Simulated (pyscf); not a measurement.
A first-order saddle from PySCF, ωB97X-D3(BJ)/def2-SVP:

```xyz
8

C     -0.4751     0.6928    -0.4257
C     -0.4861    -0.5903     0.3075
C     -0.8754    -1.7535     0.4991
H      0.5372     0.9054    -0.7971
H     -1.1753     0.6363    -1.2723
H     -0.7717     1.5117     0.2447
H     -1.0668    -2.7573     0.8424
Br     1.0447    -0.2861     2.0433
```
Charge 0, spin multiplicity 2.

Surface: doublet, charge 0. Lowest wavenumbers (cm⁻¹): 353i, 174, 217, 269, 367.

What reaction is this the transition state of?

HC≡C–CH₃ (SMILES C#CC) + Br• (SMILES [Br]) <-> •HC=C(CH₃)–Br (SMILES [CH]=C(C)Br), an addition read from left to right: none broken and Br–C formed. At ωB97M-D3(BJ)/def2-TZVP it lies -2.3 kcal/mol from the left side and +3.5 kcal/mol from the right (each side as separated species at their lowest minima found). On the reactant side the descent ends in what is likely a three-electron adduct, which functionals tend to overbind, 8.5 kcal/mol under the separated species and 3.1 kcal/mol under the saddle at ωB97X-D3(BJ)/def2-TZVP. At ωB97M-D3(BJ) the saddle lies under the separated reactants, which points to a path from their complex (located at ωB97X-D3(BJ) alone). At ωB97X-D3(BJ)/def2-TZVP the barrier from the zero used here is -5.4 kcal/mol. The same reactants have a lower exit, to H₃C–C•=CH–Br (no saddle found, reaction energy -9.4 kcal/mol at ωB97M-D3(BJ)/def2-TZVP). •HC=C(CH₃)–Br lies 22.5 kcal/mol over its isomer •H₂C–CH=CH–Br (electronic energy, ωB97M-D3(BJ)/def2-TZVP). This is the saddle that the search found; another between the same sides may lie lower. Left out: the spin-orbit lowering of Br, which is large for Br, Se, Te and I. Elements up to Kr have no core potential and no relativistic terms here.
